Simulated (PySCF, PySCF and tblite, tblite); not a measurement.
# C4H7NO: a path driven as rotation about a bond, and NMR exchange

How fast is rotation about a bond in C4H7NO (`CC(=O)N1CC1`), and when do the exchanging lines merge?

Programs: PySCF 2.14.0 with density-fitted response routines of our own, and tblite 0.8.0. All values are computed, except where a source is named. Atoms count from 0 throughout.

## Step 1: The molecule as given

13 atoms, charge 0, multiplicity 1; geometry from: force field or distance geometry start.

Bonds of the start (Å): C0–C1 1.51, C0–H6 1.10, C0–H7 1.09, C0–H8 1.09, C1–N3 1.39, C1–O2 1.23, C4–C5 1.49, C4–H10 1.07, C4–H9 1.08, C5–H11 1.08, C5–H12 1.07, N3–C4 1.45, N3–C5 1.44.

## Step 2: GFN2-xTB relaxation, start minimum

The job: settings as JSON, then the geometry in Å.

```
{"job": {"xc": "GFN2-xTB", "basis": "xTB", "kind": "relax"}, "charge": 0, "multiplicity": 1}
C      2.010500     0.389600     0.198800
C      0.753200    -0.382500    -0.138200
O      0.806900    -1.539000    -0.559200
N     -0.404000     0.349800     0.108900
C     -1.573000    -0.315300     0.639000
C     -1.540400     0.211300    -0.757800
H      1.764000     1.395900     0.568800
H      2.571900    -0.136800     0.973500
H      2.614700     0.489200    -0.702400
H     -1.482100    -1.381000     0.797000
H     -2.083500     0.250100     1.397400
H     -2.021800     1.149500    -0.976100
H     -1.420700    -0.480200    -1.567500
```

On the command line:

```
$ OMP_NUM_THREADS=1 python ens_run.py task.json out
```

This one command runs the whole study; its stages follow in the order run.

The log of the run:

```text
step      E/eV     max force
  0    -519.29701    2.338
  1    -519.33786    2.677
  2    -519.38086    0.345
  3    -519.38692    0.290
  4    -519.39526    0.197
  5    -519.39921    0.172
  6    -519.40141    0.090
  7    -519.40232    0.085
  8    -519.40349    0.100
  9    -519.40451    0.083
 10    -519.40525    0.068
 11    -519.40565    0.050
 12    -519.40598    0.049
 13    -519.40635    0.059
 14    -519.40677    0.069
 15    -519.40722    0.073
 16    -519.40765    0.060
 17    -519.40801    0.056
 18    -519.40828    0.053
 19    -519.40846    0.032
 20    -519.40856    0.029
 21    -519.40862    0.018
 22    -519.40865    0.017
 23    -519.40869    0.016
 24    -519.40872    0.021
 25    -519.40875    0.017
 26    -519.40876    0.009
 27    -519.40877    0.009
 28    -519.40878    0.008
 29    -519.40879    0.006
 30    -519.40879    0.003
 31    -519.33169    1.197
 32    -519.38690    0.704
 33    -519.40946    0.451
 34    -519.41219    0.256
 35    -519.41370    0.126
 36    -519.41426    0.066
 37    -519.41452    0.041
 38    -519.41463    0.034
 39    -519.41476    0.024
 40    -519.41482    0.026
 41    -519.41487    0.031
 42    -519.41495    0.032
 43    -519.41506    0.035
 44    -519.41520    0.033
 45    -519.41533    0.027
 46    -519.41547    0.034
 47    -519.41564    0.046
 48    -519.41587    0.058
 49    -519.41614    0.048
 50    -519.41642    0.050
 51    -519.41677    0.068
 52    -519.41737    0.095
 53    -519.41855    0.154
 54    -519.42064    0.201
 55    -519.42437    0.245
 56    -519.43379    0.285
 57    -519.44770    0.244
 58    -519.42696    1.109
 59    -519.45227    0.740
 60    -519.48490    0.374
 61    -519.49219    0.256
 62    -519.50284    0.252
 63    -519.50756    0.420
 64    -519.52376    0.340
 65    -519.53823    0.425
 66    -519.55494    0.350
 67    -519.52367    1.046
 68    -519.56979    0.304
 69    -519.57831    0.307
 70    -519.61171    0.637
 71    -519.63013    0.330
 72    -519.65132    0.435
 73    -519.67010    0.406
 74    -519.69822    0.334
 75    -519.70213    0.358
 76    -519.70758    0.643
 77    -519.71296    0.169
 78    -519.71574    0.202
 79    -519.72327    0.220
 80    -519.72581    0.170
 81    -519.72843    0.094
 82    -519.72984    0.085
 83    -519.73121    0.124
 84    -519.73197    0.061
 85    -519.73249    0.078
 86    -519.73291    0.060
 87    -519.73349    0.042
 88    -519.73384    0.050
 89    -519.73441    0.057
 90    -519.73497    0.067
 91    -519.73573    0.074
 92    -519.73650    0.094
 93    -519.73717    0.074
 94    -519.73765    0.056
 95    -519.73795    0.045
 96    -519.73815    0.038
 97    -519.73831    0.041
 98    -519.73843    0.027
 99    -519.73853    0.024
100    -519.73861    0.023
101    -519.73866    0.016
102    -519.73868    0.012
103    -519.73870    0.012
104    -519.73871    0.007
105    -519.73872    0.004
106    -519.73872    0.004
107    -519.73872    0.005
108    -519.73873    0.005
109    -519.73873    0.004
110    -519.73873    0.004
111    -519.73874    0.004
112    -519.73874    0.005
113    -519.73874    0.005
114    -519.73874    0.003
115    -519.73875    0.003
116    -519.73875    0.004
117    -519.73875    0.004
118    -519.73875    0.004
119    -519.73875    0.003
120    -519.73875    0.003
```

Gain 0.442 eV; displacement 1.12 Å root mean square.

## Step 3: Relaxed scan, rotation

The job: settings as JSON, then the geometry in Å.

```
{"job": {"xc": "GFN2-xTB", "basis": "xTB", "coordinate": [["t", [0, 1, 3, 4], 0.25], ["t", [0, 1, 3, 5], 0.25], ["t", [2, 1, 3, 4], 0.25], ["t", [2, 1, 3, 5], 0.25]], "kind": "drive"}, "charge": 0, "multiplicity": 1}
C      1.849730     0.149825     0.461132
C      0.886164    -0.225352    -0.643953
O      1.194990    -0.825526    -1.646883
N     -0.364422     0.273583    -0.448070
C     -1.288155     0.268187     0.635021
C     -1.670057    -0.233217    -0.713538
H      1.641305    -0.457679     1.340613
H      2.867767    -0.037250     0.133527
H      1.729069     1.196408     0.727277
H     -1.139154    -0.447312     1.436576
H     -1.643922     1.237569     0.961621
H     -2.295040     0.378692    -1.350753
H     -1.778385    -1.300448    -0.867060
```

The log of the run:

```text
point  coordinate     E/eV
  0      9.700     -519.70956
  1     24.300     -519.63021
  2     39.000     -519.50386
  3     54.000     -519.35729
  4     69.600     -519.25004
  5     84.900     -519.19550
  6    100.300     -519.17857
  7    116.100     -519.28268
  8    131.500     -519.40892
  9    146.400     -519.55497
 10    161.000     -519.66723
 11    175.500     -519.72809
```

The highest point is number 6, 12.2 kcal/mol above the first.

## Step 4: Nudged elastic band, leg 1

Changed since step 3:

```diff
@@ -1,2 +1,2 @@
-{"job": {"xc": "GFN2-xTB", "basis": "xTB", "coordinate": [["t", [0, 1, 3, 4], 0.25], ["t", [0, 1, 3, 5], 0.25], ["t", [2, 1, 3, 4], 0.25], ["t", [2, 1, 3, 5], 0.25]], "kind": "drive"}, "charge": 0, "multiplicity": 1}
+{"job": {"xc": "GFN2-xTB", "basis": "xTB", "kind": "neb"}, "charge": 0, "multiplicity": 1}
 C      1.849730     0.149825     0.461132
```

The log of the run:

```text
image   E - E0 / eV
  0       0.0000
  1       0.1590
  2       0.4409
  3       0.5595
  4       0.3804
  5       0.1229
  6      -0.0000
```

The highest point is number 3, 12.9 kcal/mol above the first.

## Step 5: Saddle search, leg 1

The job: settings as JSON, then the geometry in Å.

```
{"job": {"xc": "GFN2-xTB", "basis": "xTB", "kind": "saddle"}, "charge": 0, "multiplicity": 1}
C      1.577395    -0.407938     0.356489
C      0.904732     0.368466    -0.758233
O      1.539818     0.965365    -1.583263
N     -0.505752     0.435691    -0.816718
C     -1.292130     0.765315     0.354485
C     -1.403760    -0.559370    -0.276228
H      0.998717    -1.257402     0.704352
H      2.551132    -0.742190     0.009399
H      1.735404     0.276138     1.190671
H     -0.789879     0.838993     1.313449
H     -2.053782     1.513948     0.185868
H     -2.244755    -0.768736    -0.923862
H     -1.017141    -1.428280     0.243590
```

The log of the run:

```text
step      E/eV     max force
  0    -519.17922   0.0136
  1    -519.17935   0.1587
  2    -519.17893   0.0319
  3    -519.17913   0.0110
  4    -519.17902   0.0199
  5    -519.17905   0.0287
  6    -519.17930   0.0191
  7    -519.17991   0.0258
  8    -519.18049   0.0359
  9    -519.18108   0.0336
 10    -519.18178   0.0496
 11    -519.18251   0.0332
 12    -519.18278   0.1033
 13    -519.18287   0.0115
 14    -519.18318   0.0328
 15    -519.18302   0.0051
 16    -519.18321   0.0065
 17    -519.18336   0.0121
 18    -519.18347   0.0124
 19    -519.18355   0.0122
 20    -519.18359   0.0126
 21    -519.18361   0.0010
lowest wavenumbers (cm-1): -137.3 66.8 268.5 275.1 446.5 509.8
```

Point group Cs; 1 imaginary mode, 137i cm⁻¹, carried by C4, C5, H6, H8. Steps downhill from it reached both ends.

## Step 6: Saddle search, other pyramid

The job: settings as JSON, then the geometry in Å.

```
{"job": {"xc": "GFN2-xTB", "basis": "xTB", "kind": "saddle"}, "charge": 0, "multiplicity": 1}
C      1.566965    -0.380150     0.368052
C      0.900863     0.302145    -0.810469
O      1.526004     0.705612    -1.751305
N     -0.503862     0.472471    -0.807313
C     -1.310853     0.349581    -2.003425
C     -1.151899     1.652542    -1.340634
H      1.187736    -1.392347     0.491311
H      2.636540    -0.420656     0.183960
H      1.384131     0.174115     1.286201
H     -0.827849     0.187946    -2.960517
H     -2.219717    -0.218685    -1.859389
H     -1.944702     2.035561    -0.712562
H     -0.556174     2.416846    -1.826826
```

The log of the run:

```text
step      E/eV     max force
  0    -519.28509   1.5325
  1    -519.42145   0.1418
  2    -519.43310   0.1094
  3    -519.43306   0.1546
  4    -519.43384   0.0379
  5    -519.43371   0.0597
  6    -519.43391   0.0024
lowest wavenumbers (cm-1): -85.1 97.2 233.3 246.2 369.9 587.1
```

Point group Cs; 1 imaginary mode, 85i cm⁻¹, carried by O2, C5, C4, C0. Steps downhill from it reached both ends.


## Step 7: DFT refinement, start: PBE0-D3(BJ)/def2-SVP

The job: settings as JSON, then the geometry in Å.

```
{"job": {"xc": "PBE0", "basis": "def2-SVP", "kind": "refine"}, "charge": 0, "multiplicity": 1}
C      1.849730     0.149825     0.461132
C      0.886164    -0.225352    -0.643953
O      1.194990    -0.825526    -1.646883
N     -0.364422     0.273583    -0.448070
C     -1.288155     0.268187     0.635021
C     -1.670057    -0.233217    -0.713538
H      1.641305    -0.457679     1.340613
H      2.867767    -0.037250     0.133527
H      1.729069     1.196408     0.727277
H     -1.139154    -0.447312     1.436576
H     -1.643922     1.237569     0.961621
H     -2.295040     0.378692    -1.350753
H     -1.778385    -1.300448    -0.867060
```

The log of the run:

```text
step      E/eV     max force
  0     -7783.76520   0.9161
  1     -7783.82568   0.3502
  2     -7783.82706   0.3877
  3     -7783.83334   0.3544
  4     -7783.81403   0.8583
  5     -7783.83534   0.0587
  6     -7783.83601   0.0306
  7     -7783.83626   0.1322
  8     -7783.83642   0.0245
  9     -7783.83648   0.0169
 10     -7783.83657   0.0122
```

Wall time 66 s (1 thread of Arm Neoverse V2, shared host); peak memory 0.57 GiB.

The energy fell by 0.071 eV, and the atoms moved 0.12 Å (root mean square).

DFT refinement, saddle of leg 1: PBE0-D3(BJ)/def2-SVP:

The job: settings as JSON, then the geometry in Å.

```
{"job": {"xc": "PBE0", "basis": "def2-SVP", "kind": "refine"}, "charge": 0, "multiplicity": 1}
C      1.566965    -0.380150     0.368052
C      0.900863     0.302145    -0.810469
O      1.526004     0.705612    -1.751305
N     -0.503862     0.472471    -0.807313
C     -1.252793     0.784022     0.392296
C     -1.412777    -0.518815    -0.270493
H      1.187736    -1.392347     0.491311
H      2.636540    -0.420656     0.183960
H      1.384131     0.174115     1.286201
H     -0.740922     0.825025     1.347152
H     -2.000138     1.553107     0.251982
H     -2.276917    -0.700925    -0.894841
H     -1.014829    -1.403604     0.213466
```

The log of the run:

```text
step      E/eV     max force
  0     -7783.25997   0.5862
  1     -7783.29564   0.1434
  2     -7783.29515   0.1290
  3     -7783.29649   0.0209
  4     -7783.29650   0.0092
```

Wall time 30 s (1 thread of Arm Neoverse V2, shared host); peak memory 0.57 GiB.

Relaxing gained 0.037 eV and moved the atoms by 0.03 Å on average (rms).

DFT refinement: PBE0-D3(BJ)/def2-SVP:

The job: settings as JSON, then the geometry in Å.

```
{"job": {"xc": "PBE0", "basis": "def2-SVP", "kind": "refine"}, "charge": 0, "multiplicity": 1}
C      1.526043    -0.345794     0.312110
C      0.912963     0.332908    -0.876593
O      1.521431     0.740145    -1.830315
N     -0.497247     0.435592    -0.733719
C     -1.283892     0.326138    -1.956691
C     -1.122249     1.625776    -1.298784
H      1.098108    -1.341011     0.408803
H      2.604647    -0.408128     0.200532
H      1.269028     0.212088     1.209531
H     -0.746211     0.151209    -2.881433
H     -2.202457    -0.230911    -1.837989
H     -1.921232     2.030067    -0.693551
H     -0.471752     2.356901    -1.764818
```

The log of the run:

```text
step      E/eV     max force
  0     -7783.57507   0.6129
  1     -7783.61021   0.1518
  2     -7783.61041   0.1147
  3     -7783.61185   0.0281
  4     -7783.61191   0.0105
```

Run time: 30 s. Hardware: 1 thread of Arm Neoverse V2, shared host; peak memory 0.55 GiB.

The energy fell by 0.037 eV, and the atoms moved 0.04 Å (root mean square).

(Part 1 of 2 ends here.)
